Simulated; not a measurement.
# C4H6O+ (doublet): geometry and frequencies at several levels

Wanted for C4H6O+ (doublet): geometry and frequencies at several levels. Charge +1. Spin multiplicity 2.

Program: an electronic-structure code. Level of theory: the levels named in each step. These are calculated values, not measurements.

### Step 1. The system as given

Bond lengths: C1–C2 1.310 Å, C2–C3 1.541 Å, C3–C4 1.493 Å, C3–O5 1.177 Å, C1–H6 1.082 Å, C1–H7 1.089 Å, C2–H8 1.081 Å, C4–H9 1.093 Å, C4–H10 1.090 Å, C4–H11 1.092 Å. Angles (14 of 15 angles, heavy atoms first): C1–C2–C3 121.5°, C2–C3–C4 110.2°, C2–C3–O5 121.6°, C4–C3–O5 128.2°, C1–C2–H8 125.6°, C3–C2–H8 112.8°, C2–C1–H6 126.4°, C2–C1–H7 119.5°, C3–C4–H9 108.9°, C3–C4–H10 110.9°, C3–C4–H11 108.3°, H6–C1–H7 114.1°, H9–C4–H10 108.1°, H9–C4–H11 110.1°.

As a file:

```xyz
11

C     1.8932    0.5825    0.2106
C     0.8268    0.3983   -0.5286
C    -0.4668   -0.1989    0.0575
C    -1.6084    0.0266   -0.8784
O    -0.4760   -0.7470    1.0996
H     1.9883    0.3648    1.2665
H     2.7944    0.9933   -0.2424
H     0.7366    0.6468   -1.5766
H    -1.4446   -0.5631   -1.7838
H    -1.6756    1.0765   -1.1654
H    -2.5263   -0.2954   -0.3824
```

### Step 2. A rough first relaxation, PBE-D4/def2-SVP

This run stands in another session on the same molecule. It ended at:

```xyz
11

C     1.8590    0.7133    0.2349
C     0.9447    0.1669   -0.6118
C    -0.4222   -0.2624   -0.1281
C    -1.6944    0.1130   -0.7941
O    -0.3037   -1.0023    0.8407
H     1.6907    0.7892    1.3226
H     2.7889    1.1478   -0.1736
H     1.1526   -0.0623   -1.6755
H    -1.6265   -0.1722   -1.8673
H    -1.7840    1.2223   -0.7604
H    -2.5637   -0.3689   -0.3106
```

### Step 3. Relaxation, HF/STO-3G

input.yaml reads:

```yaml
crystal:
  periodic: [false, false, false]
  atoms:
    - { symbol: C, position_ang: [1.85903775, 0.71330109, 0.23486768] }
    - { symbol: C, position_ang: [0.9447425, 0.16694091, -0.61179495] }
    - { symbol: C, position_ang: [-0.42219432, -0.26236411, -0.12810046] }
    - { symbol: C, position_ang: [-1.69435024, 0.1130397, -0.79411042] }
    - { symbol: O, position_ang: [-0.30369366, -1.00228723, 0.84066013] }
    - { symbol: H, position_ang: [1.69072922, 0.78922017, 1.32255276] }
    - { symbol: H, position_ang: [2.78885417, 1.14777406, -0.17356857] }
    - { symbol: H, position_ang: [1.15257897, -0.06227589, -1.67549704] }
    - { symbol: H, position_ang: [-1.62654137, -0.17222135, -1.86731249] }
    - { symbol: H, position_ang: [-1.78398852, 1.22226028, -0.76044803] }
    - { symbol: H, position_ang: [-2.5637045, -0.36889763, -0.31059861] }
magnetization:
  spin_polarized: true
  initial_magnetization: 1
total_charge: 1
basis:
  gaussian: { orbitals: STO-3G }
hamiltonian:
  xc: hf
relax:
  f_tol: 0.002
  max_steps: 150
```

Run with:

```
> dft run input.yaml --threads 4 --pin off --max-ram 10240MiB --backend cpu --events-out ev --progress --plain --runs-dir out
```

The log of the run (excerpt; [...] marks lines left out):

```text
Warning: RAYON_NUM_THREADS=4 ignored (pool sized by the plan → 4); use --threads N
[...]
Functional definition: HF
[...]
472 factors; integrals over basis functions are off by at most 1.1e-5 eV
[...]
mean field -6168.06708657 eV, -226.6722845656 hartree, gradient 2.5e-5 eV, S^2 1.143918; 2 other end points of the search recorded, 0 dependent functions left out
[...]
reference -6168.06708657 eV, -226.6722845656 hartree; 19, 18 occupied and 12, 13 virtual orbitals, 472 factors
relax step   1: F+E_penalty+E_count = -6168.06708657 eV  Δ(F+E_penalty+E_count) = +0.000e0 eV  max|allowed force component| = 5.296e0 eV/Å  Δτ_max = 0.0000 Å  (202 SCF iters, accepted)
[...]
relax step   5: F+E_penalty+E_count = -6168.80472509 eV  Δ(F+E_penalty+E_count) = -7.097e-2 eV  max|allowed force component| = 8.177e-1 eV/Å  Δτ_max = 0.1943 Å  (98 SCF iters, accepted)
[...]
relax step   9: F+E_penalty+E_count = -6168.86938604 eV  Δ(F+E_penalty+E_count) = -5.006e-4 eV  max|allowed force component| = 6.599e-2 eV/Å  Δτ_max = 0.0198 Å  (119 SCF iters, accepted)
[...]
relax step  13: F+E_penalty+E_count = -6168.87030348 eV  Δ(F+E_penalty+E_count) = -1.276e-4 eV  max|allowed force component| = 5.842e-2 eV/Å  Δτ_max = 0.0229 Å  (128 SCF iters, accepted)
[...]
relax step  17: F+E_penalty+E_count = -6168.87056989 eV  Δ(F+E_penalty+E_count) = -7.517e-6 eV  max|allowed force component| = 6.366e-3 eV/Å  Δτ_max = 0.0042 Å  (129 SCF iters, accepted)
[...]
relax step  19: F+E_penalty+E_count = -6168.87057916 eV  Δ(F+E_penalty+E_count) = -2.679e-6 eV  max|allowed force component| = 1.911e-3 eV/Å  Δτ_max = 0.0043 Å  (129 SCF iters, accepted)
473 factors; integrals over basis functions are off by at most 1.2e-5 eV
[...]
mean field -6168.87057916 eV, -226.7018123735 hartree, gradient 2.3e-5 eV, S^2 1.116099; 5 other end points of the search recorded, 0 dependent functions left out
[...]
reference -6168.87057916 eV, -226.7018123735 hartree; 19, 18 occupied and 12, 13 virtual orbitals, 473 factors
Total energy: -6168.87057916 eV, -226.7018123735 hartree
Atom 0 at     1.989940     0.509532     0.220247 Å, force     0.000722     0.000784     0.000748 eV/Å
Atom 1 at     0.859053     0.493430    -0.547689 Å, force    -0.001258     0.000818    -0.001022 eV/Å
Atom 2 at    -0.418721    -0.006341    -0.058692 Å, force     0.001911    -0.001697     0.000828 eV/Å
Atom 3 at    -1.702372    -0.036498    -0.894115 Å, force    -0.001491     0.000433    -0.001752 eV/Å
Atom 4 at    -0.506686    -0.466588     1.171558 Å, force    -0.000448     0.000646    -0.000172 eV/Å
Atom 5 at     2.011807     0.150224     1.248304 Å, force    -0.000160    -0.000421    -0.000133 eV/Å
Atom 6 at     2.923086     0.893439    -0.189379 Å, force     0.000008    -0.000431    -0.000186 eV/Å
Atom 7 at     0.853526     0.855276    -1.570431 Å, force     0.000068    -0.000093     0.000553 eV/Å
Atom 8 at    -1.512458    -0.640975    -1.782893 Å, force    -0.000480     0.000975     0.001461 eV/Å
Atom 9 at    -1.928920     0.986051    -1.201502 Å, force     0.000008    -0.001579     0.000233 eV/Å
Atom 10 at    -2.526786    -0.453060    -0.318759 Å, force     0.001120     0.000565    -0.000557 eV/Å
Dipole moment:    -0.005369     0.043447    -0.125491 e Å
```

Run time: 12 s. Hardware: 4 threads of Arm Neoverse N1, shared host; peak memory 0.089 GiB.

Relaxation path:

```
step  energy from step 1 (eV)  largest force component (eV/Å)
   1                   0.0000                          5.2957
   2                  -0.4496                          1.6803
   3                  -0.5749                          1.0690
   4                  -0.6667                          1.1203
   5                  -0.7376                          0.8177
   6                  -0.7914                          0.2274
   7                  -0.7969                          0.2345
   8                  -0.8018                          0.0862
   9                  -0.8023                          0.0660
  10                  -0.8026                          0.0429
  11                  -0.8029                          0.0477
  12                  -0.8031                          0.0462
  13                  -0.8032                          0.0584
  14                  -0.8033                          0.0526
  15                  -0.8033                          0.0522
  16                  -0.8035                          0.0114
  17                  -0.8035                          0.0064
  18                  -0.8035                          0.0042
  19                  -0.8035                          0.0019
```

Step 1 is the start.

Before: Bond lengths: C1–C2 1.361 Å, C2–C3 1.512 Å, C3–C4 1.484 Å, C3–O5 1.225 Å, C1–H6 1.103 Å, C1–H7 1.105 Å, C2–H8 1.108 Å, C4–H9 1.113 Å, C4–H10 1.113 Å, C4–H11 1.105 Å. Angles (14 of 15 angles, heavy atoms first): C1–C2–C3 121.5°, C2–C3–C4 124.0°, C2–C3–O5 109.7°, C4–C3–O5 126.2°, C1–C2–H8 123.7°, C3–C2–H8 114.7°, C2–C1–H6 122.6°, C2–C1–H7 119.6°, C3–C4–H9 108.4°, C3–C4–H10 107.9°, C3–C4–H11 111.6°, H6–C1–H7 117.8°, H9–C4–H10 106.8°, H9–C4–H11 111.0°.

After: Bond lengths: C1–C2 1.367 Å, C2–C3 1.457 Å, C3–C4 1.532 Å, C3–O5 1.316 Å, C1–H6 1.089 Å, C1–H7 1.089 Å, C2–H8 1.085 Å, C4–H9 1.092 Å, C4–H10 1.092 Å, C4–H11 1.088 Å. Angles (14 of 15 angles, heavy atoms first): C1–C2–C3 122.8°, C2–C3–C4 124.0°, C2–C3–O5 119.5°, C4–C3–O5 116.5°, C1–C2–H8 122.0°, C3–C2–H8 115.2°, C2–C1–H6 122.9°, C2–C1–H7 120.1°, C3–C4–H9 108.0°, C3–C4–H10 108.0°, C3–C4–H11 110.7°, H6–C1–H7 117.0°, H9–C4–H10 109.0°, H9–C4–H11 110.5°.

### Step 4. Frequencies, HF/STO-3G

input.yaml reads:

```yaml
crystal:
  periodic: [false, false, false]
  atoms:
    - { symbol: C, position_ang: [1.98994014, 0.50953198, 0.22024731] }
    - { symbol: C, position_ang: [0.85905349, 0.49343017, -0.54768856] }
    - { symbol: C, position_ang: [-0.41872135, -0.00634105, -0.05869225] }
    - { symbol: C, position_ang: [-1.70237201, -0.03649807, -0.89411499] }
    - { symbol: O, position_ang: [-0.50668638, -0.46658817, 1.17155845] }
    - { symbol: H, position_ang: [2.01180684, 0.15022385, 1.24830444] }
    - { symbol: H, position_ang: [2.92308641, 0.89343866, -0.18937909] }
    - { symbol: H, position_ang: [0.85352625, 0.85527626, -1.57043071] }
    - { symbol: H, position_ang: [-1.51245799, -0.64097491, -1.7828935] }
    - { symbol: H, position_ang: [-1.92891964, 0.98605138, -1.20150216] }
    - { symbol: H, position_ang: [-2.52678575, -0.45306011, -0.31875894] }
magnetization:
  spin_polarized: true
  initial_magnetization: 1
total_charge: 1
basis:
  gaussian: { orbitals: STO-3G }
hamiltonian:
  xc: hf
phonons: {}
```

Run with:

```
> dft run input.yaml --threads 4 --pin off --max-ram 10240MiB --backend cpu --events-out ev --progress --plain --runs-dir out
```

The log of the run (excerpt; [...] marks lines left out):

```text
Warning: RAYON_NUM_THREADS=4 ignored (pool sized by the plan → 4); use --threads N
[...]
Functional definition: HF
[...]
472 factors; integrals over basis functions are off by at most 1.5e-5 eV
[...]
mean field -6168.87059961 eV, -226.7018131251 hartree, gradient 4.8e-6 eV, S^2 1.116095; 4 other end points of the search recorded, 0 dependent functions left out
[...]
reference -6168.87059961 eV, -226.7018131251 hartree; 19, 18 occupied and 12, 13 virtual orbitals, 472 factors
[...]
472 factors; integrals over basis functions are off by at most 1.5e-5 eV
mean field -6168.87036341 eV, -226.7018044448 hartree, gradient 3.0e-6 eV, S^2 1.122668; 0 other end points of the search recorded, 0 dependent functions left out
[...]
reference -6168.87036341 eV, -226.7018044448 hartree; 19, 18 occupied and 12, 13 virtual orbitals, 472 factors
[...]
472 factors; integrals over basis functions are off by at most 1.5e-5 eV
[...]
Atom 3 at    -1.702372    -0.036498    -0.894115 Å, force    -0.001469     0.000441    -0.001753 eV/Å
Atom 4 at    -0.506686    -0.466588     1.171558 Å, force    -0.000449     0.000642    -0.000150 eV/Å
Atom 5 at     2.011807     0.150224     1.248304 Å, force    -0.000163    -0.000419    -0.000125 eV/Å
Atom 6 at     2.923086     0.893439    -0.189379 Å, force     0.000010    -0.000431    -0.000188 eV/Å
Atom 7 at     0.853526     0.855276    -1.570431 Å, force     0.000040    -0.000072     0.000563 eV/Å
Atom 8 at    -1.512458    -0.640975    -1.782893 Å, force    -0.000488     0.000975     0.001452 eV/Å
Atom 9 at    -1.928920     0.986051    -1.201502 Å, force    -0.000005    -0.001579     0.000225 eV/Å
Atom 10 at    -2.526786    -0.453060    -0.318759 Å, force     0.001132     0.000559    -0.000532 eV/Å
Dipole moment:    -0.005367     0.043448    -0.125492 e Å
Vibrations: 93.10 147.34 259.84 391.44 455.63 558.91 709.22 875.13 1060.23 1077.34 1144.94 1185.31 1210.80 1356.51 1404.88 1557.92 1634.79 1674.24 1712.79 1725.14 1754.01 3556.21 3610.71 3715.01 3730.82 3755.19 3792.58 cm⁻¹, zero-point energy 2.736953 eV
```

Run time: 20 s. Hardware: 4 threads of Arm Neoverse N1, shared host; peak memory 0.087 GiB.

Harmonic frequencies (cm⁻¹; negative: imaginary): 93, 147, 260, 391, 456, 559, 709, 875, 1060, 1077, 1145, 1185, 1211, 1357, 1405, 1558, 1635, 1674, 1713, 1725, 1754, 3556, 3611, 3715, 3731, 3755, 3793.

### Step 5. Relaxation, HF/6-31G*

input.yaml reads:

```yaml
crystal:
  periodic: [false, false, false]
  atoms:
    - { symbol: C, position_ang: [1.85903775, 0.71330109, 0.23486768] }
    - { symbol: C, position_ang: [0.9447425, 0.16694091, -0.61179495] }
    - { symbol: C, position_ang: [-0.42219432, -0.26236411, -0.12810046] }
    - { symbol: C, position_ang: [-1.69435024, 0.1130397, -0.79411042] }
    - { symbol: O, position_ang: [-0.30369366, -1.00228723, 0.84066013] }
    - { symbol: H, position_ang: [1.69072922, 0.78922017, 1.32255276] }
    - { symbol: H, position_ang: [2.78885417, 1.14777406, -0.17356857] }
    - { symbol: H, position_ang: [1.15257897, -0.06227589, -1.67549704] }
    - { symbol: H, position_ang: [-1.62654137, -0.17222135, -1.86731249] }
    - { symbol: H, position_ang: [-1.78398852, 1.22226028, -0.76044803] }
    - { symbol: H, position_ang: [-2.5637045, -0.36889763, -0.31059861] }
magnetization:
  spin_polarized: true
  initial_magnetization: 1
total_charge: 1
basis:
  gaussian: { orbitals: "6-31G*" }
hamiltonian:
  xc: hf
relax:
  f_tol: 0.002
  max_steps: 150
```

Run with:

```
> dft run input.yaml --threads 4 --pin off --max-ram 10240MiB --backend cpu --events-out ev --progress --plain --runs-dir out
```

The log of the run (excerpt; [...] marks lines left out):

```text
Warning: RAYON_NUM_THREADS=4 ignored (pool sized by the plan → 4); use --threads N
[...]
Functional definition: HF
[...]
998 factors; integrals over basis functions are off by at most 4.4e-4 eV
[...]
mean field -6244.84692541 eV, -229.4938915996 hartree, gradient 1.4e-5 eV, S^2 0.804441; 1 other end points of the search recorded, 0 dependent functions left out
[...]
reference -6244.84692541 eV, -229.4938915996 hartree; 19, 18 occupied and 68, 69 virtual orbitals, 998 factors
relax step   1: F+E_penalty+E_count = -6244.84692541 eV  Δ(F+E_penalty+E_count) = +0.000e0 eV  max|allowed force component| = 2.033e0 eV/Å  Δτ_max = 0.0000 Å  (187 SCF iters, accepted)
[...]
relax step   6: F+E_penalty+E_count = -6245.32493272 eV  Δ(F+E_penalty+E_count) = -3.906e-2 eV  max|allowed force component| = 3.248e-1 eV/Å  Δτ_max = 0.1447 Å  (72 SCF iters, accepted)
[...]
Atom 1 at     0.845626     0.482348    -0.543951 Å, force     0.000412     0.000107    -0.000296 eV/Å
Atom 2 at    -0.413449    -0.001794    -0.048494 Å, force     0.000103     0.001039    -0.001233 eV/Å
Atom 3 at    -1.666503    -0.034620    -0.873651 Å, force    -0.000167    -0.000291    -0.000160 eV/Å
Atom 4 at    -0.526763    -0.428401     1.121052 Å, force    -0.000134    -0.000829     0.001704 eV/Å
Atom 5 at     1.980200     0.162185     1.230012 Å, force    -0.000010    -0.000014     0.000047 eV/Å
Atom 6 at     2.878712     0.873203    -0.196523 Å, force    -0.000049     0.000020    -0.000113 eV/Å
Atom 7 at     0.841544     0.827447    -1.560024 Å, force    -0.000058    -0.000024    -0.000078 eV/Å
Atom 8 at    -1.473068    -0.644208    -1.749855 Å, force    -0.000204    -0.000242    -0.000077 eV/Å
Atom 9 at    -1.880295     0.978876    -1.195975 Å, force    -0.000035     0.000203     0.000130 eV/Å
Atom 10 at    -2.500862    -0.434008    -0.316625 Å, force    -0.000104     0.000044    -0.000221 eV/Å
Dipole moment:     0.122659     0.111268    -0.236482 e Å
```

Wall time 32 s (4 threads of Arm Neoverse N1, shared host); peak memory 0.2 GiB.

Step by step:

```csv
step,E - E(step 1) (eV),largest force component (eV/Å)
1,0.0000,2.0326
2,-0.1897,1.4862
3,-0.2849,1.1755
4,-0.3850,0.7357
5,-0.4389,0.5666
6,-0.4780,0.3248
7,-0.4956,0.3785
8,-0.5037,0.2089
9,-0.5064,0.1082
10,-0.5074,0.0380
11,-0.5077,0.0202
12,-0.5078,0.0243
13,-0.5077,0.0437
14,-0.5078,0.0154
15,-0.5079,0.0099
16,-0.5079,0.0095
17,-0.5079,0.0098
18,-0.5079,0.0071
19,-0.5079,0.0056
20,-0.5079,0.0039
21,-0.5079,0.0017
```

Step 1 is the start. Step 13 was tried and not accepted.

Before: Bond lengths: C1–C2 1.361 Å, C2–C3 1.512 Å, C3–C4 1.484 Å, C3–O5 1.225 Å, C1–H6 1.103 Å, C1–H7 1.105 Å, C2–H8 1.108 Å, C4–H9 1.113 Å, C4–H10 1.113 Å, C4–H11 1.105 Å. Angles (14 of 15 angles, heavy atoms first): C1–C2–C3 121.5°, C2–C3–C4 124.0°, C2–C3–O5 109.7°, C4–C3–O5 126.2°, C1–C2–H8 123.7°, C3–C2–H8 114.7°, C2–C1–H6 122.6°, C2–C1–H7 119.6°, C3–C4–H9 108.4°, C3–C4–H10 107.9°, C3–C4–H11 111.6°, H6–C1–H7 117.8°, H9–C4–H10 106.8°, H9–C4–H11 111.0°.

After: Bond lengths: C1–C2 1.343 Å, C2–C3 1.437 Å, C3–C4 1.501 Å, C3–O5 1.250 Å, C1–H6 1.075 Å, C1–H7 1.074 Å, C2–H8 1.073 Å, C4–H9 1.085 Å, C4–H10 1.085 Å, C4–H11 1.080 Å. Angles (14 of 15 angles, heavy atoms first): C1–C2–C3 122.4°, C2–C3–C4 123.3°, C2–C3–O5 121.1°, C4–C3–O5 115.5°, C1–C2–H8 122.0°, C3–C2–H8 115.6°, C2–C1–H6 123.1°, C2–C1–H7 120.2°, C3–C4–H9 107.9°, C3–C4–H10 107.9°, C3–C4–H11 111.7°, H6–C1–H7 116.7°, H9–C4–H10 108.7°, H9–C4–H11 110.3°.

### Step 6. Frequencies, HF/6-31G*

input.yaml reads:

```yaml
crystal:
  periodic: [false, false, false]
  atoms:
    - { symbol: C, position_ang: [1.95632884, 0.50346292, 0.21068318] }
    - { symbol: C, position_ang: [0.84562577, 0.48234804, -0.54395132] }
    - { symbol: C, position_ang: [-0.41344904, -0.00179387, -0.04849383] }
    - { symbol: C, position_ang: [-1.66650295, -0.03461967, -0.87365057] }
    - { symbol: O, position_ang: [-0.52676333, -0.42840137, 1.12105198] }
    - { symbol: H, position_ang: [1.98019963, 0.16218459, 1.23001222] }
    - { symbol: H, position_ang: [2.87871225, 0.87320283, -0.19652301] }
    - { symbol: H, position_ang: [0.84154431, 0.82744674, -1.56002361] }
    - { symbol: H, position_ang: [-1.47306801, -0.6442084, -1.7498553] }
    - { symbol: H, position_ang: [-1.88029543, 0.97887573, -1.19597489] }
    - { symbol: H, position_ang: [-2.50086206, -0.43400755, -0.31662485] }
magnetization:
  spin_polarized: true
  initial_magnetization: 1
total_charge: 1
basis:
  gaussian: { orbitals: "6-31G*" }
hamiltonian:
  xc: hf
phonons: {}
```

Run with:

```
> dft run input.yaml --threads 4 --pin off --max-ram 10240MiB --backend cpu --events-out ev --progress --plain --runs-dir out
```

The log of the run (excerpt; [...] marks lines left out):

```text
Warning: RAYON_NUM_THREADS=4 ignored (pool sized by the plan → 4); use --threads N
[...]
Functional definition: HF
[...]
999 factors; integrals over basis functions are off by at most 3.6e-4 eV
[...]
mean field -6245.35484495 eV, -229.5125572984 hartree, gradient 4.2e-5 eV, S^2 0.839621; 4 other end points of the search recorded, 0 dependent functions left out
[...]
reference -6245.35484495 eV, -229.5125572984 hartree; 19, 18 occupied and 68, 69 virtual orbitals, 999 factors
[...]
999 factors; integrals over basis functions are off by at most 3.6e-4 eV
mean field -6245.35460704 eV, -229.5125485554 hartree, gradient 4.4e-6 eV, S^2 0.843374; 0 other end points of the search recorded, 0 dependent functions left out
[...]
reference -6245.35460704 eV, -229.5125485554 hartree; 19, 18 occupied and 68, 69 virtual orbitals, 999 factors
[...]
999 factors; integrals over basis functions are off by at most 3.6e-4 eV
[...]
Atom 3 at    -1.666503    -0.034620    -0.873651 Å, force    -0.000170    -0.000294    -0.000176 eV/Å
Atom 4 at    -0.526763    -0.428401     1.121052 Å, force    -0.000143    -0.000827     0.001720 eV/Å
Atom 5 at     1.980200     0.162185     1.230012 Å, force    -0.000022    -0.000024     0.000059 eV/Å
Atom 6 at     2.878712     0.873203    -0.196523 Å, force    -0.000047     0.000022    -0.000112 eV/Å
Atom 7 at     0.841544     0.827447    -1.560024 Å, force    -0.000056    -0.000023    -0.000077 eV/Å
Atom 8 at    -1.473068    -0.644208    -1.749855 Å, force    -0.000202    -0.000243    -0.000084 eV/Å
Atom 9 at    -1.880295     0.978876    -1.195975 Å, force    -0.000032     0.000211     0.000126 eV/Å
Atom 10 at    -2.500862    -0.434008    -0.316625 Å, force    -0.000101     0.000038    -0.000199 eV/Å
Dipole moment:     0.122661     0.111269    -0.236484 e Å
Vibrations: 87.35 116.06 274.36 412.53 472.14 565.37 712.82 859.55 1065.93 1087.52 1138.06 1166.48 1207.44 1283.80 1413.71 1489.56 1540.84 1586.89 1589.93 1639.39 1741.13 3220.39 3300.62 3351.66 3359.49 3411.16 3462.24 cm⁻¹, zero-point energy 2.576172 eV
```

Wall time 62 s (4 threads of Arm Neoverse N1, shared host); peak memory 0.19 GiB.

Harmonic frequencies (cm⁻¹; negative: imaginary): 87, 116, 274, 413, 472, 565, 713, 860, 1066, 1088, 1138, 1166, 1207, 1284, 1414, 1490, 1541, 1587, 1590, 1639, 1741, 3220, 3301, 3352, 3359, 3411, 3462.

(Part 1 of 2 ends here.)
